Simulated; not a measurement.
Input:

Input:
```yaml
crystal:
  periodic: [false, false, false]
  atoms:
    - {symbol: B, position_ang: [-0.00000000, -0.00000000, 0.00000000]}
    - {symbol: H, position_ang: [-1.14940675, -0.10568714, -0.28676459]}
    - {symbol: H, position_ang: [0.42885717, -0.56396088, 0.95528489]}
    - {symbol: H, position_ang: [0.72054958, 0.66964802, -0.66852031]}
basis:
  gaussian:
    orbitals: def2-TZVP
hamiltonian:
  xc: b3lyp
  dispersion: d3bj
phonons: {temperatures: {t_min: 298.15, t_max: 298.15, t_step: 100}}
```

Problem. What final total energy does it print?

Solution. -26.62521 Eh (B3LYP-D3(BJ)/def2-TZVP). The basis has 49 functions.
